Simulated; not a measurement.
SrCl$_{2}$ (fluorite, space group No. 225), DFT-PBEsol with PAW potentials, all energies at zero smearing, with the estimated change up to a 700 eV cutoff added, with one set of potentials and settings (totals compare only within such a set). Cell of 3 atoms (1 Sr, 2 Cl): -5621.368 eV.

```
element             reference phase  E (eV/atom)
-------  --------------------------  -----------
Sr       Fm-3m, 1 atoms in the cell   -3492.2134
Cl        Cmce, 4 atoms in the cell   -1060.8120
```

Formation energy per atom, worked out: (-5621.368 − 1×(-3492.2134) − 2×(-1060.8120))/3 = -2.510 eV/atom (-242 kJ per mol of atoms), at 0 K, without zero-point energy or fitted corrections.

Measured, for comparison: ΔH_f (eV/atom) -2.86 [room temperature; 298 K; as given in McBride, Gordon, Reno, NASA TM-4513 (1993)] against -2.51. The calculation is for a static lattice.

The cell was relaxed with PBEsol under the symmetry of its start. The references are the lowest solids computed at this level, not always the standard phases (solids in place of the gases).

Potentials: the later of the program's two PAW sets.
